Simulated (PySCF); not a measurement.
Gas-phase reaction: Al(OH)₃ + 2 Al + 6 CH₃ = 3 Al(CH₃)₂OH

Computed with PySCF and rigid-rotor harmonic-oscillator thermochemistry at 1 bar. † marks an energy on the PBE0/def2-TZVP geometry and frequencies; other levels use their own. 6-31G* has spherical d functions here. Open shells (unrestricted): Al (multiplicity 2, electronic degeneracy 6), CH₃ (multiplicity 2); the rest are closed-shell singlets. Spin-orbit splitting is ignored; it lowers the true energy and changes the entropy of Al. B3LYP is the form with VWN-RPA correlation. Methyl groups turn as free rotors in Al(CH₃)₂OH. Al(OH)₃, Al(CH₃)₂OH: computed as isolated molecules; such fragments, hydroxides, amides, oligomers or adducts are transient or little studied in the gas. The harmonic model lacks anharmonicity and excited electronic states, which grow with temperature; levels with a mode under 35 cm⁻¹ are left out.

ΔH° and ΔS° at 298 K: B3LYP/6-31G* -1583 kJ, -774 J/K; BLYP/def2-TZVP† -1547 kJ, -766 J/K; HF/def2-TZVP† -1110 kJ, -766 J/K; M06-2X/def2-TZVP† -1716 kJ, -766 J/K; PBE0/def2-QZVP† -1644 kJ, -766 J/K.

Task: With the heat capacities included, give log10 K (1 bar) at 800, 1000, 1400, 1600, 2500 K from B3LYP/6-31G*, BLYP/def2-TZVP†, HF/def2-TZVP†, M06-2X/def2-TZVP†, PBE0/def2-QZVP†.

Result: 
```tsv
T (K)	B3LYP/6-31G*	BLYP/def2-TZVP†	HF/def2-TZVP†	M06-2X/def2-TZVP†	PBE0/def2-QZVP†
800	62.3	60.5	32.0	71.6	66.9
1000	41.6	40.3	17.5	49.1	45.4
1400	18.0	17.3	1.0	23.6	20.9
1600	10.7	10.2	-4.0	15.7	13.4
2500	-7.4	-7.4	-16.6	-3.9	-5.4
```
